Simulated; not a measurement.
**Structure relaxation of Sn₂W**

The calculation used DFT PBE, scalar-relativistic, plane waves, PAW. Cutoff 420 eV, Γ-centred k mesh, Gaussian smearing, no spin polarisation in the final step.

Sn₂W was placed on the CaCl2 structure type (Pnnm, No. 58), with W in place of Ca, Sn in place of Cl, at a guessed volume.

```xyz
6
Lattice="5.8948 0.0000 0.0000 0.0000 6.0743 0.0000 0.0000 0.0000 3.9677" Properties=species:S:1:pos:R:3 pbc="T T T"
Sn    1.3263    5.0113    1.9838
Sn    4.2738    4.1002    0.0000
Sn    4.5685    1.0630    1.9838
Sn    1.6211    1.9742    0.0000
W     2.9474    3.0372    1.9838
W     0.0000    0.0000    0.0000
```

Steps on the 4×4×4 mesh (6 atoms). 11 of 16 steps are shown, and the free energy counts from the last. Trial steps that were taken back and renewals of the plane-wave basis can be among the rows.

```csv
step,ΔF (meV/atom),V (Å³/atom),P (GPa),largest force component (eV/Å)
1,533.3,23.68,17.70,0.726
2,327.6,26.53,3.53,0.025
4,174.9,27.16,0.00,0.176
5,127.2,26.88,-0.11,0.096
6,54.5,26.39,-0.02,0.205
8,19.4,26.49,-1.88,0.135
9,19.7,26.03,0.31,0.296
11,13.5,26.02,0.11,0.020
13,13.0,26.03,0.02,0.007
15,0.0,26.15,0.21,0.014
16,0.0,26.15,0.21,0.014
```

Steps on the 4×4×6 mesh (6 atoms). 5 of 5 steps are shown, and the free energy counts from the last.

| step | ΔF (meV/atom) | V (Å³/atom) | P (GPa) | largest force component (eV/Å) |
| --- | --- | --- | --- | --- |
| 1 | 9.2 | 26.15 | 0.09 | 0.018 |
| 2 | 14.3 | 25.98 | 1.14 | 0.102 |
| 3 | 1.0 | 26.28 | -0.30 | 0.006 |
| 4 | 0.0 | 26.20 | 0.03 | 0.003 |
| 5 | 0.0 | 26.20 | 0.03 | 0.003 |

The cell was then made exact in the group found at 0.06 Å. A final relaxation ran on a 6×6×12 mesh. The relaxed crystal, P4_2/mnm (No. 136):

```
Sn W
1.0
     7.19418    0.00000    0.00000
     0.00000    7.19418    0.00000
     0.00000    0.00000    3.03672
Sn W
4 2
Direct
  0.22987 0.77013 0.50000
  0.72987 0.72987 0.00000
  0.77013 0.22987 0.50000
  0.27013 0.27013 0.00000
  0.50000 0.50000 0.50000
  0.00000 0.00000 0.00000
```

```yaml
Volume_per_atom: 26.19 Å³
Density: 8.90 g/cm³
Energy_over_the_elements: 0.58 eV/atom
Gap_on_the_6×6×12_mesh: 0 eV (a metal)
```

Formation energies are uncorrected and refer to the elements' standard structures at the same level.

The final run used a 6×6×12 mesh on its 6-atom cell and 0.10 eV smearing. The k mesh leaves about 4 meV/atom of noise in metals. Spin–orbit coupling is left out.

A structure relaxed within its symmetry needn't be a true minimum.

Cost: 4 runs of about 4 core-minutes in all, on Intel Xeon 6975P-C (Granite Rapids) (shared hosts).